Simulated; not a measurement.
hydrogen fluoride, charge -1, doublet, at the geometry of the source list (a state made from the parent by changing its charge; the spin is typed, not shown lowest) (a gas-phase anion, which may not be bound at this level).

Here is a job for the program.
Input:
```yaml
crystal:
  periodic: [false, false, false]
  atoms:
    - {symbol: F, position_ang: [0.46630000, 0.00000000, 0.00000000]}
    - {symbol: H, position_ang: [-0.46630000, 0.00000000, 0.00000000]}
basis:
  gaussian:
    orbitals: 6-311+G_2d_p_.json
total_charge: -1
magnetization: {spin_polarized: true, initial_magnetization: 1}
correlation: {method: mp2}
```
The basis file holds 6-311+G(2d,p) in the JSON format of the Basis Set Exchange.

Question: Give the number of basis functions at the level MP2/6-311+G(2d,p).

Answer: 33

Question: What SCF-reference <S^2> does MP2/6-311+G(2d,p) give?

Answer: 0.751

Question: What MP2 correlation energy does MP2/6-311+G(2d,p) give?

Answer: -0.2540 Eh

Question: Estimate the total energy that MP2/6-311+G(2d,p) returns for this input.

Answer: -100.2021 Eh

A gas-phase anion may not be bound at this level; its values then depend on the basis.
